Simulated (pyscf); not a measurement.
Single points on ωB97X-D3(BJ)/def2-SVP structures (PySCF, gas phase).

PBE/def2-TZVP puts the barrier of CH₄ (SMILES C) + H₃C–Zn–OH (SMILES [CH3][Zn][OH]) -> H₃C–Zn–CH₃ (SMILES [CH3][Zn][CH3]) + H₂O (SMILES O) (four-centre exchange; singlet surface; C–H, O–Zn broken, C–Zn, H–O formed) at 240.1 kJ/mol and the reaction energy at +72.2 kJ/mol, from the separated reactants. What do B3LYP-D3(BJ)/def2-TZVP, M06-2X/def2-TZVP, ωB97M-D3(BJ)/def2-TZVP give on the same structures?

B3LYP-D3(BJ): ΔE‡ = 253.0 kJ/mol, ΔE = +76.8 kJ/mol; M06-2X: ΔE‡ = 228.2 kJ/mol, ΔE = +76.4 kJ/mol; ωB97M-D3(BJ): ΔE‡ = 245.3 kJ/mol, ΔE = +70.7 kJ/mol. PBE's barrier lies among them. Its reaction energy lies among theirs. On the product side the descent ends in a complex, 28.7 kJ/mol under the separated species and 205.7 kJ/mol under the saddle at ωB97X-D3(BJ)/def2-TZVP. This is the saddle that the search found; another between the same sides may lie lower. Elements up to Kr have no core potential and no relativistic terms here.
